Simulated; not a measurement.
Species: C3H5, charge 0, multiplicity 2. SMILES: C=C[CH2]
Geometry: optimised at B3LYP-D3(BJ)/def2-TZVP.

Wanted: atomisation energy, in kcal/mol. Terms: non-relativistic; spin-orbit terms left out; 6-31G* and kin with 6d, 5d where marked; UHF or UKS for open shells; atomisation electronic, to ground-state atoms; no dispersion term unless named. First-principles rows: single points at B3LYP-D3(BJ) geometries.

| species | coefficient | E at B3LYP/6-31G*, Eh | E at PBE0/def2-TZVPD, Eh |
|---|---|---|---|
| [CH2]C=C | -1 | -117.26021 | -117.15251 |
| C atom | +3 | -37.84628 | -37.80543 |
| H atom | +5 | -0.50027 | -0.50104 |

 1 Eh = 627.5095 kcal/mol.

Q: Work the quantity out at each level.

A: 
- B3LYP/6-31G*: the sum of coefficient times E is 1.22002 Eh, or 765.57 kcal/mol. Result: 765.6 kcal/mol.
- PBE0/def2-TZVPD: the sum of coefficient times E is 1.23102 Eh, or 772.48 kcal/mol. Result: 772.5 kcal/mol.
